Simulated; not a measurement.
Reaction: C2H4ClF ((1S)-1-chloro-1-fluoroethane, SMILES F[C@H](C)Cl) → C2H4Cl (SMILES C[CH]Cl, doublet) + F (doublet) (the C-F bond breaks)
Each species at its own B3LYP-D3(BJ)/def2-TZVP minimum.

Total energies in hartree. UHF or UKS for unpaired electrons; spin-orbit terms are left out. Correlated methods leave the cores frozen. No relativity.

| species | HF/cc-pV(T+d)Z | CCSD(T)/cc-pV(T+d)Z | HF/cc-pV(Q+d)Z | CCSD(T)/cc-pV(Q+d)Z | CCSD(T)/cc-pV(D+d)Z | CCSDT(Q)/cc-pV(D+d)Z |
|---|---|---|---|---|---|---|
| 1: C2H4ClF ((1S)-1-chloro-1-fluoroethane, SMILES C[C@@H](F)Cl) | -637.09025 | -637.94462 | -637.10734 | -638.02447 | -637.68152 | -637.68363 |
| 2: C2H4Cl (SMILES C[CH]Cl, doublet) | -537.57109 | -538.14570 | -537.57990 | -538.19233 | -537.98845 | -537.99019 |
| 3: F (doublet) | -99.40552 | -99.62036 | -99.41377 | -99.65026 | -99.52757 | -99.52776 |

Q: Work out the bond dissociation energy (enthalpy at 298 K, B3LYP-D3(BJ) rigid-rotor harmonic-oscillator terms) in kcal/mol: take Hartree-Fock from cc-pV(Q+d)Z, extrapolate the CCSD(T) correlation energy as X^-3 (X = 3, 4), and add CCSDT(Q) - CCSD(T) in cc-pV(D+d)Z. The further terms named in the bracket sum to -0.00477 hartree. 1 hartree = 627.51 kcal/mol.

A: 
Species 1: correlation (64·(-0.91713) - 27·(-0.85437))/37 = -0.96293; step -0.00211; E1 = -637.10734 + (-0.96293) + (-0.00211) = -638.07238
Species 2: correlation (64·(-0.61243) - 27·(-0.57461))/37 = -0.64003; step -0.00174; E2 = -537.57990 + (-0.64003) + (-0.00174) = -538.22167
Species 3: correlation (64·(-0.23649) - 27·(-0.21484))/37 = -0.25229; step -0.00019; E3 = -99.41377 + (-0.25229) + (-0.00019) = -99.66625
-1·E1 +1·E2 +1·E3 -0.00477 = 0.17969 hartree = 112.8 kcal/mol.
